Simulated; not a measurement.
System: CH3O2, charge 1, singlet. CH3O2+ (SMILES C(=[OH+])O).
B3LYP-D3(BJ)/def2-TZVP minimum from the program:
```
C
O 1 1.2677
O 1 1.2677 2 128.22
H 2 0.9786 1 118.38 3 0.00
H 3 0.9786 1 118.38 2 0.00
H 1 1.0880 2 115.89 4 180.00
```
Charge +1, spin multiplicity 1.

Total energies in cc-pVTZ, 18 correlated electrons, 3 frozen orbitals. UHF or UKS for unpaired electrons; spin-orbit terms are left out. Cores are frozen in correlated methods. No relativity.

```
method    program  energy (Eh)  minus CCSDT(Q) (mEh)
--------  -------  -----------  --------------------
HF        unnamed   -189.14072                653.78
MP2       unnamed   -189.75804                 36.46
CCSD      unnamed   -189.76853                 25.97
CCSD(T)   unnamed   -189.79308                  1.42
CCSDT(Q)  unnamed   -189.79450                  0.00
```

Rough core times of the program's runs on a shared machine: CCSD(T) under 20 s, CCSDT(Q) 30 min.
